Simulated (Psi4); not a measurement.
# SiNH3F− (SMILES N[SiH-]F) at FNO-MP4/6-311G (Cholesky decomposition, occ tolerance 3e-05), part 2 of 2

Psi4 1.11. Earlier steps stand in the parts before.

## (3) The distorted shape, same level

File input.json:

```json
{
 "schema_name": "qcschema_input",
 "schema_version": 1,
 "molecule": {
  "schema_name": "qcschema_molecule",
  "schema_version": 2,
  "symbols": ["N", "Si", "F", "H", "H", "H"],
  "geometry": [-1.46462656, 0.24144275, -1.52761303, -0.03477096, -1.08215167, 1.63278006, 2.53935727, -2.57529987, 0.33140127, -2.81600751, 1.55587955, -1.18218999, -0.19057321, 1.04157169, -2.73705664, 1.57673079, 1.17949146, 2.62086116],
  "molecular_charge": -1,
  "molecular_multiplicity": 1,
  "fix_com": true,
  "fix_orientation": true
 },
 "driver": "energy",
 "model": {
  "method": "fno-mp4",
  "basis": "6-311G"
 },
 "keywords": {
  "reference": "rhf",
  "scf_type": "cd",
  "freeze_core": true,
  "occ_tolerance": 3e-05
 }
}
```

Run with:

```console
$ psi4 --qcschema input.json -n 1 --memory 1600MB
```

stdout:

```text
Psi4 1.11 release

   => Loading Basis Set <=

    Name: 6-311G
    Role: ORBITAL
    Keyword: BASIS

         ---------------------------------------------------------
                                   SCF
                              RHF Reference
                        1 Threads,   1525 MiB Core
         ---------------------------------------------------------

  ==> Geometry <==

    Molecular point group: c1
    Full point group: C1

    Geometry (in Bohr), charge = -1, multiplicity = 1:

       Center              X                  Y                   Z               Mass
    ------------   -----------------  -----------------  -----------------  -----------------
         N           -1.464626560000     0.241442750000    -1.527613030000    14.003074004430
         SI          -0.034770960000    -1.082151670000     1.632780060000    27.976926534650
         F            2.539357270000    -2.575299870000     0.331401270000    18.998403162730
         H           -2.816007510000     1.555879550000    -1.182189990000     1.007825032230
         H           -0.190573210000     1.041571690000    -2.737056640000     1.007825032230
         H            1.576730790000     1.179491460000     2.620861160000     1.007825032230

  Running in c1 symmetry.

  Rotational constants: A =      0.50281  B =      0.16562  C =      0.14248 [cm^-1]
  Rotational constants: A =  15073.93452  B =   4965.24348  C =   4271.38278 [MHz]
  Nuclear repulsion =  102.025100739876464

  Charge       = -1
  Multiplicity = 1
  Electrons    = 34
  Nalpha       = 17
  Nbeta        = 17

  ==> Algorithm <==

  SCF Algorithm Type is CD.
  DIIS enabled.
  MOM disabled.
  Fractional occupation disabled.
  Guess Type is SAD.
  Energy threshold   = 1.00e-08
  Density threshold  = 1.00e-08
  Integral threshold = 1.00e-12

  ==> Primary Basis <==

  Basis Set: 6-311G
    Blend: 6-311G
    Number of shells: 34
    Number of basis functions: 56
    Number of Cartesian functions: 56
    Spherical Harmonics?: true
    Max angular momentum: 1

  ==> Integral Setup <==

  ==> CDJK: Cholesky-decomposed J/K Matrices <==

    J tasked:                     Yes
    K tasked:                     Yes
    wK tasked:                     No
    Integrals threads:              1
    Memory [MiB]:                1144
    Algorithm:                   Core
    Integral Cache:              NONE
    Schwarz Cutoff:             1E-12
    Cholesky tolerance:      1.00E-04
    No. Cholesky vectors:         224

  Minimum eigenvalue in the overlap matrix is 1.6667054370E-02.
  Reciprocal condition number of the overlap matrix is 3.2715919296E-03.
    Using symmetric orthogonalization.

  ==> Pre-Iterations <==

  SCF Guess: Superposition of Atomic Densities via on-the-fly atomic UHF (no occupation information).

   -------------------------
    Irrep   Nso     Nmo
   -------------------------
     A         56      56
   -------------------------
    Total      56      56
   -------------------------

  ==> Iterations <==

                        Total Energy        Delta E     RMS |[F,P]|

   @RHF iter SAD:  -443.42353643130150   -4.43424e+02   0.00000e+00
   @RHF iter   1:  -444.42846149222908   -1.00493e+00   1.05379e-02 DIIS/ADIIS
   @RHF iter   2:  -444.52976467044050   -1.01303e-01   6.56495e-03 DIIS/ADIIS
   @RHF iter   3:  -444.57772401753152   -4.79593e-02   5.94412e-04 DIIS/ADIIS
   @RHF iter   4:  -444.57848014049409   -7.56123e-04   1.55193e-04 DIIS/ADIIS
   @RHF iter   5:  -444.57853395958591   -5.38191e-05   3.47454e-05 DIIS
   @RHF iter   6:  -444.57853861949764   -4.65991e-06   1.38492e-05 DIIS
   @RHF iter   7:  -444.57853913050974   -5.11012e-07   5.19872e-06 DIIS
   @RHF iter   8:  -444.57853922550964   -9.49999e-08   1.01479e-06 DIIS
   @RHF iter   9:  -444.57853923193363   -6.42399e-09   2.46641e-07 DIIS
   @RHF iter  10:  -444.57853923231676   -3.83125e-10   5.25775e-08 DIIS
   @RHF iter  11:  -444.57853923233790   -2.11458e-11   1.22088e-08 DIIS
   @RHF iter  12:  -444.57853923233921   -1.30740e-12   2.40493e-09 DIIS
  Energy and wave function converged.

  ==> Post-Iterations <==

    Orbital Energies [Eh]
    ---------------------

    Doubly Occupied:

       1A    -68.595094     2A    -26.004841     3A    -15.326966
       4A     -5.935742     5A     -4.040653     6A     -4.039530
       7A     -4.038490     8A     -1.306163     9A     -0.907309
      10A     -0.492585    11A     -0.428027    12A     -0.398829
      13A     -0.392255    14A     -0.344642    15A     -0.278838
      16A     -0.189053    17A     -0.080405

    Virtual:

      18A      0.306067    19A      0.325621    20A      0.365503
      21A      0.384361    22A      0.399091    23A      0.457051
      24A      0.564060    25A      0.598784    26A      0.670171
      27A      0.741036    28A      0.754673    29A      0.817652
      30A      1.063909    31A      1.159979    32A      1.176359
      33A      1.417234    34A      1.485191    35A      1.534262
      36A      1.545612    37A      1.595788    38A      1.620393
      39A      1.661253    40A      2.086798    41A      2.727390
      42A      2.792260    43A      2.901301    44A      4.409581
      45A      4.543160    46A      4.638594    47A      6.022950
      48A      6.953410    49A      6.976097    50A      7.037901
      51A     12.309824    52A     12.327922    53A     12.343502
      54A     36.917463    55A     68.936451    56A    143.758324

    Final Occupation by Irrep:
              A
    DOCC [    17 ]
    NA   [    17 ]
    NB   [    17 ]

  @RHF Final Energy:  -444.57853923233921

   => Energetics <=

    Nuclear Repulsion Energy =            102.0251007398764642
    One-Electron Energy =                -827.6084341977398253
    Two-Electron Energy =                 281.0047942255241082
    Total Energy =                       -444.5785392323392102

Computation Completed

Properties will be evaluated at   0.000000,   0.000000,   0.000000 [a0]

Properties computed using the SCF density matrix

 Multipole Moments:

 ------------------------------------------------------------------------------------
     Multipole            Electronic (a.u.)      Nuclear  (a.u.)        Total (a.u.)
 ------------------------------------------------------------------------------------

 L = 1.  Multiply by 2.5417464519 to convert [e a0] to [Debye]
 Dipole X            :        -11.1351409           10.6851861           -0.4499548
 Dipole Y            :         34.6814185          -32.8607803            1.8206383
 Dipole Z            :        -14.6557539           13.8498556           -0.8058983
 Magnitude           :                                                    2.0412386

 ------------------------------------------------------------------------------------

	total time  =          1 seconds =       0.02 minutes
 MINTS: Wrapper to libmints.

   Calculation information:
      Number of threads:                 1
      Number of atoms:                   6
      Number of AO shells:              34
      Number of SO shells:              34
      Number of primitives:             69
      Number of atomic orbitals:        56
      Number of basis functions:        56

      Number of irreps:                  1
      Integral cutoff                 1.00e-12
      Number of functions per irrep: [  56 ]

 OEINTS: Overlap, kinetic, potential, dipole, and quadrupole integrals
         stored in file 35.

      Computing two-electron integrals...done
      Computed 1074162 non-zero two-electron integrals.
        Stored in file 33.

        *******************************************************
        *                                                     *
        *               Frozen Natural Orbitals               *
        *                                                     *
        *******************************************************

        ==> Transform (OV|OV) integrals <==

	Presorting SO-basis two-electron integrals.
	Sorting File: SO Ints (nn|nn) nbuckets = 1
	Constructing frozen core operators
	Starting first half-transformation.
	Sorting half-transformed integrals.
	First half integral transformation complete.
	Starting second half-transformation.
	Two-electron integral transformation complete.

        ==> Build MP2 amplitudes, OPDM, and NOs <==

        OS MP2 correlation energy:            -0.240791603296
        SS MP2 correlation energy:            -0.076239733758
        MP2 correlation energy:               -0.317031337054
      * MP2 total energy:                   -444.895570569393

        Cutoff for significant NO occupancy: 3.000e-05

        No. virtuals per irrep (original):  [  39 ]
        No. virtuals per irrep (truncated): [  33 ]

        Retaining 33 of 39 virtual orbitals.

	total time  =          0 seconds =       0.00 minutes

        ==> Transform all two-electron integrals <==

	Presorting SO-basis two-electron integrals.
	Sorting File: SO Ints (nn|nn) nbuckets = 1
	Constructing frozen core operators
	Starting first half-transformation.
	Sorting half-transformed integrals.
	First half integral transformation complete.
	Starting second half-transformation.
	Two-electron integral transformation complete.

	total time  =          0 seconds =       0.00 minutes

        **********************************************************
        *                                                        *
        *                   CCSD Integral Sort                   *
        *                                                        *
        **********************************************************

        CC integral sort will use                     14.41 mb

        Number of (ab|cd) temporary files:                2
        Number of (ab|ci) temporary files:                3
        Starting temporary file number:                 270

        Initial sort........done.

        Sort (IJ|KL)........done.
        Sort (IJ|KA) 1/2....done.
        Sort (IJ|KA) 2/2....done.
        Sort (IA|JB)........done.
        Sort (IJ|AB)........done.
        Sort (IA|BC) 1/3....done.
        Sort (IA|BC) 2/3....done.
        Sort (IA|BC) 3/3....done.
        Sort (AB|CD) 1/2....done.
        Sort (AB|CD) 2/2....done.

	total time  =          0 seconds =       0.00 minutes

        *****************************************************
        *                                                   *
        *                        MP4                        *
        *                                                   *
        *****************************************************

  ==> Input parameters <==

        Freeze core orbitals?                 yes
        Use frozen natural orbitals?          yes
        r_convergence:                  1.000e-07
        e_convergence:                  1.000e-06
        Number of DIIS vectors:                 8
        Number of frozen core orbitals:         7
        Number of active occupied orbitals:    10
        Number of active virtual orbitals:     33
        Number of frozen virtual orbitals:      6

  ==> Memory <==

        available memory =                           1525.88 mb
        minimum memory requirements for QCISD =         2.52 mb
        (T) algorithm:                                  1.95 mb (low-memory)
        memory requirements for QCISD(T) =              1.95 mb

  ==> Define tiling <==

        v(ab,cd) diagrams will be evaluated in   1 blocks.
        v(ab,ci) diagrams will be evaluated in   1 blocks over ov2.
        v(ab,ci) diagrams will be evaluated in   1 blocks over ov.

  Allocate cpu memory (     5.26 mb).....done.
  Initialize cpu memory..................done.

  ==> MP4(SDQ) <==

        1st-order doubles amplitudes...............done.
        MP2 energy.................................done.
        MP3 energy.................................done.
        2nd-order singles and doubles amplitudes...done.
        MP4(SD)....................................done.
        MP4(Q).....................................done.

        OS MP2 FNO correction:               -0.000431147434
        SS MP2 FNO correction:               -0.000145180409
        MP2 FNO correction:                  -0.000576327843

        OS MP2 correlation energy:            -0.240791603296
        SS MP2 correlation energy:            -0.076239733758
        MP2 correlation energy:               -0.317031337054
      * MP2 total energy:                   -444.895570569393

        OS MP2.5 correlation energy:          -0.247332062589
        SS MP2.5 correlation energy:          -0.070367797904
        MP2.5 correlation energy:             -0.317699860494
      * MP2.5 total energy:                 -444.896239092833

        OS MP3 correlation energy:            -0.253872521882
        SS MP3 correlation energy:            -0.064495862051
        MP3 correlation energy:               -0.318368383934
      * MP3 total energy:                   -444.896907616273

        OS MP4(SDQ) correlation energy:       -0.267877093686
        SS MP4(SDQ) correlation energy:       -0.064387905418
        MP4(SDQ) correlation energy:          -0.333571930108
      * MP4(SDQ) total energy:              -444.912111162448

	total time  =          0 seconds =       0.00 minutes

        ==> Resort (ov|vv) integrals for low-memory (T) computation <==

        *******************************************************
        *                                                     *
        *                       MP4(T)                        *
        *                                                     *
        *******************************************************

        Using low-memory algorithm.

        num_threads:                      1
        available memory:        1525.88 mb
        memory requirements:        1.95 mb

        Number of abc combinations: 6545

        Computing (T) correction...

        % complete  total time
              10.0         0 s
              20.0         0 s
              30.0         0 s
              40.0         0 s
              50.0         0 s
              60.0         0 s
              70.0         0 s
              80.0         0 s
              90.0         0 s

        MP4(T) correlation energy:              -0.008895647681

        MP4(SDTQ) correlation energy:           -0.342467577790
      * MP4(SDTQ) total energy:               -444.921006810129

	total time  =          0 seconds =       0.00 minutes

    Psi4 run time: 0:00:01.46
```

The result, in JSON:

```text
{
 "driver": "energy",
 "model": {
  "method": "fno-mp4",
  "basis": "6-311G"
 },
 "success": true,
 "return_result": -444.92100681012874,
 "properties": {
  "calcinfo_nbasis": 56,
  "calcinfo_nmo": 56,
  "calcinfo_nalpha": 17,
  "calcinfo_nbeta": 17,
  "calcinfo_natom": 6,
  "nuclear_repulsion_energy": 102.02510073987646,
  "return_energy": -444.92100681012874,
  "scf_one_electron_energy": -827.6084341977398,
  "scf_two_electron_energy": 281.0047942255241,
  "scf_dipole_moment": [-0.4499547655949314, 1.820638265412434, -0.8058983145013592],
  "scf_total_energy": -444.5785392323392,
  "scf_iterations": 12,
  "mp2_same_spin_correlation_energy": -0.07623973375760555,
  "mp2_opposite_spin_correlation_energy": -0.2407916032961528,
  "mp2_singles_energy": 0.0,
  "mp2_doubles_energy": -0.31703133705375836,
  "mp2_correlation_energy": -0.31703133705375836,
  "mp2_total_energy": -444.895570569393
 }
}
```

It took 2.2 s on 1 thread of Intel Xeon 6975P-C (Granite Rapids), shared host; peak memory 0.27 GiB.

## (4) Summary of results

This closing draws on all 2 parts.

Level: FNO-MP4/6-311G (Cholesky decomposition, occ tolerance 3e-05), 7 core orbitals frozen.

```
                                                              quantity          value
                                             first shape: total energy  -444.92028 Eh
                      first shape: HOMO energy (Hartree–Fock orbitals)       -1.84 eV
                      first shape: LUMO energy (Hartree–Fock orbitals)        8.73 eV
    first shape: HOMO–LUMO gap (to an unbound level, set by the basis)       10.57 eV
              first shape: correlation energy (7 core orbitals frozen)     -339.4 mEh
                                         distorted shape: total energy  -444.92101 Eh
                  distorted shape: HOMO energy (Hartree–Fock orbitals)       -2.19 eV
                  distorted shape: LUMO energy (Hartree–Fock orbitals)        8.59 eV
distorted shape: HOMO–LUMO gap (to an unbound level, set by the basis)       10.78 eV
          distorted shape: correlation energy (7 core orbitals frozen)     -342.5 mEh
    energy change with the N1–Si2 bond stretched from 1.786 to 1.965 Å      -0.020 eV
```

In words: With the N1–Si2 bond stretched from 1.786 to 1.965 Å the energy falls by 0.02 eV (1.9 kJ/mol). The first shape isn't relaxed at this level, so the change isn't measured from a minimum.
